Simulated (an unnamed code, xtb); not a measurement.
Species: formonitrile, CHN (charge 0, singlet). SMILES: C#N

Atoms: C1, N2, H3. Bonds: C1-N2, C1-H3.

Optimised bond lengths (Å) and angles (degrees) at several levels: GFN1-xTB with xtb; HF/def2-TZVP with the unnamed code; SVWN5/def2-TZVP with the unnamed code; r2SCAN/def2-TZVP with the unnamed code; B3LYP-D3(BJ)/def2-TZVP with the unnamed code; PBE0/def2-TZVP with the unnamed code; MP2/def2-TZVP with the unnamed code.

```csv
coordinate,GFN1-xTB,HF/def2-TZVP,SVWN5/def2-TZVP,r2SCAN/def2-TZVP,B3LYP-D3(BJ)/def2-TZVP,PBE0/def2-TZVP,MP2/def2-TZVP
C1-N2,1.144,1.124,1.151,(withheld),1.146,1.146,1.166
C1-H3,1.064,1.058,1.080,(withheld),1.067,1.069,1.067
N2-C1-H3,180.0,180.0,180.0,(withheld),180.0,180.0,180.0
```

Question: What belongs in the gaps?

Answer: 
- C1-N2, r2SCAN/def2-TZVP: 1.149
- C1-H3, r2SCAN/def2-TZVP: 1.068
- N2-C1-H3, r2SCAN/def2-TZVP: 180.0
